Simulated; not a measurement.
Spin states of water, started from a rough parent molecule geometry. Each multiplicity (1, 3) was relaxed separately, from its own frozen-core CCSD(T)/cc-pVDZ geometry; that of the singlet:

```xyz
3

O      0.0043     0.4058    -0.0008
H     -0.7525    -0.1949    -0.0081
H      0.7482    -0.2108     0.0089
```

Charge 0. Energies are electronic, without zero-point terms. Runs at multiplicity 5 are not shown (unconverged, doubtful or too high), so this orders the listed states alone. The multiplicity alone is fixed; the spatial state is the one that the search reached.

Results with frozen-core full CI/cc-pVDZ (restricted for the singlet, unrestricted otherwise):

| state | ΔE (kcal/mol) | <S²> of the reference | point group | bonding | Hessian |
|---|---|---|---|---|---|
| singlet | 0.0 | 0.00 | C2v | same bonds | minimum |
| triplet | 114.5 | 2.00 | Cs | complex of HO + H (closest contact O···H 2.9 Å), [H].[OH] | minimum of the loosely bound pieces |

- singlet: Bond lengths (Å): O1–H2 0.967, O1–H3 0.967; angles (°): H2–O1–H3 101.9.
- triplet: Distances (Å): O1–H2 0.980; closest contact between the pieces: O1···H3 2.93.

Full CI is exact only within this basis and frozen core, and gives the lowest state of the symmetry of its starting determinant.
triplet: Which piece holds the spin is not read from the run.
triplet: Distances between the pieces and their soft modes are only loosely converged.
